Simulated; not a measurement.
Input (B97M-V/def2-TZVPD):

Input:
```yaml
crystal:
  periodic: [false, false, false]
  atoms:
    - {symbol: C, position_ang: [-0.04887922, 0.02816407, 0.01029449]}
    - {symbol: O, position_ang: [0.09072173, 1.27310310, -0.27738523]}
    - {symbol: O, position_ang: [-1.23147366, -0.37305957, 0.26682771]}
    - {symbol: H, position_ang: [-1.91131900, 0.32935391, 0.20573748]}
    - {symbol: C, position_ang: [1.05439472, -0.94695257, 0.03698835]}
    - {symbol: H, position_ang: [1.93332978, -0.51883307, 0.52200439]}
    - {symbol: H, position_ang: [0.74223535, -1.85924173, 0.53822897]}
    - {symbol: H, position_ang: [1.32196362, -1.18489202, -0.99951600]}
    - {symbol: H, position_ang: [1.00671254, 1.54599575, -0.46569164]}
basis:
  gaussian:
    orbitals: def2-TZVPD
hamiltonian:
  xc: {name: B97M-V}
total_charge: 1
output: {forces: true}
```

Output:

```
WARN dft: RAYON_NUM_THREADS=4 ignored (pool sized by the plan → 4); use --threads N
Functional definition: B97M-V
integrals: 0.10 GiB planned
971 factors; their error is unknown
mean field: 0.96 GiB planned
mean field evaluation 1: about -6230.1277 eV, gradient 8.9e1 eV
mean field evaluation 2: about -6219.6703 eV, gradient 1.1e2 eV
mean field evaluation 4: about -6243.7467 eV, gradient 6.5e0 eV
mean field evaluation 8: about -6243.8387 eV, gradient 2.5e-1 eV
mean field evaluation 16: about -6243.8081 eV, gradient 3.9e-4 eV
mean field -6243.80808710 eV, -229.4557149958 hartree, gradient 4.8e-5 eV, S^2 0.000000; 0 other end points of the search recorded, 0 dependent functions left out
the calculation of the forces begins
reference -6243.80814590 eV, -229.4557171567 hartree; 16, 16 occupied and 183, 183 virtual orbitals, 971 factors
Total energy: -6243.80814590 eV, -229.4557171567 hartree
Atom 0 at    -0.048879     0.028164     0.010294 Å, force     0.170206    -0.012548    -0.038783 eV/Å
Atom 1 at     0.090722     1.273103    -0.277385 Å, force     0.015345    -0.138176     0.030096 eV/Å
Atom 2 at    -1.231474    -0.373060     0.266828 Å, force     0.123481     0.137264    -0.045031 eV/Å
Atom 3 at    -1.911319     0.329354     0.205737 Å, force     0.215742    -0.091118    -0.010705 eV/Å
Atom 4 at     1.054395    -0.946953     0.036988 Å, force    -0.234797     0.128829     0.031011 eV/Å
Atom 5 at     1.933330    -0.518833     0.522004 Å, force    -0.138429    -0.056144    -0.094343 eV/Å
Atom 6 at     0.742235    -1.859242     0.538229 Å, force     0.051917     0.144186    -0.092630 eV/Å
Atom 7 at     1.321964    -1.184892    -0.999516 Å, force    -0.035135     0.044056     0.162987 eV/Å
Atom 8 at     1.006713     1.545996    -0.465692 Å, force    -0.168330    -0.156349     0.057399 eV/Å
Dipole moment:     0.255266     0.181237    -0.093761 e Å
```
